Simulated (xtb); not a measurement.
Input for xtb:
```
$ xtb mol.xyz --gfn 2 --chrg 0 --uhf 4 --json

# file mol.xyz
9

O     -0.00798452    -0.00251073     1.15090764
C     -0.00772947     1.07855182     0.35476202
C      0.00283925    -1.08008955     0.35012622
C      0.00316098     0.71058145    -0.95411083
C      0.01009858    -0.70641198    -0.95715390
H     -0.01572036     2.03941226     0.82982610
H      0.00426721    -2.04301371     0.82105887
H      0.00592920     1.35759045    -1.80703656
H      0.01918407    -1.34969359    -1.81285061
```

Question: What does this run give for the total energy, partial charges in atom order, dipole moment?

Answer: 
With `--uhf 4` this is furan with four unpaired electrons (a quintet), an excited state at a fixed geometry, not its singlet ground state. The total energy is -14.1953 Eh. The partial charges in atom order comes out as O1 -0.17, C2 0.05, C3 0.05, C4 -0.05, C5 -0.05, H6 0.04, H7 0.04, H8 0.04, H9 0.04 and the dipole moment comes out as 0.66 D.
